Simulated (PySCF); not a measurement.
Structure from NMR data

An unknown has the formula C4H5NO. Its calculated NMR data are:

1H NMR (600 MHz, computed): δ 10.09 (t, 1H), 2.79 (m, 2H), 2.45 (t, 2H).

13C{1H} NMR (computed): δ 203.5 (CH), 123.6 (C), 46.6 (CH2), 10.6 (CH2).

Theory: shieldings: GIAO PBE0/pcSseg-1, GFN2-xTB structure, in PySCF (no relativistic terms, a single conformation, no solvent, rapidly exchanging positions averaged).

Chemical shifts δ = σref − σ; 1H, 13C vs TMS, all at this level.

Which candidate is it?
A. C[C@@]1(C#N)CO1
B. C#CC(=O)NC
C. Cc1cocn1
D. Cc1cnoc1
E. N#CCCC=O

## Answers

E. 

1. Rings plus π bonds: 3 (no ring in the answer).
2. 4 carbon signals for 4 carbons: no two carbons are equivalent.
3. Carbon types of the structure: 1 × C, 1 × CH, 2 × CH2, which accounts for all hydrogens.
4. δC 203.5: aldehyde carbonyl carbon; the double bond to the heteroatom, with no lone-pair donor beside it, deshields it most.
5. δC 123.6: nitrile carbon; C≡N carbons fall here, among the sp2 signals but without a proton.
6. δC 46.6: sp3 CH2 α to a carbonyl; the adjacent C=O deshields it moderately.
7. δH 10.09: hydrogen on an aldehyde carbonyl carbon; the formyl region, downfield of aromatic protons.
8. δH 2.79: hydrogen on an sp3 CH2 α to a carbonyl; α to C=O.

The others: C#CC(=O)NC would give 2 signals for carbon-bound and other non-exchanging H, not 3; C[C@@]1(C#N)CO1 has carbons computed at 124.3, 53.1, 39.6, 23.2, with a different DEPT pattern; Cc1cocn1 has carbons computed at 154.8, 145.0, 140.4, 14.1, with a different DEPT pattern; Cc1cnoc1 has carbons computed at 161.7, 154.8, 122.1, 9.3, with a different DEPT pattern.

Shifts are as computed. Against solution values, carbons near 30 ppm lie about +3 ppm off and those near 130 ppm about +5 ppm. Of 1309 compounds with measured shifts, 239 miss one by over three times the rms of a fit or turn the order of signals round; such compounds aren't used in these exercises. No couplings were computed; multiplicities are counted from neighbouring protons, with m where these are inequivalent, close in shift, in a saturated or five-membered ring or joined by F or P, and br s for small geminal =CH2 splittings.

Run times: 5 timed runs behind this (PBE0/pcSseg-1 NMR shielding; inputs of 11 atoms) took 7.3 to 15 s of wall time each (median 9.4 s), on one thread of Arm Neoverse V2 or Intel Xeon 6975P-C (where recorded). Some hosts were shared with other jobs.
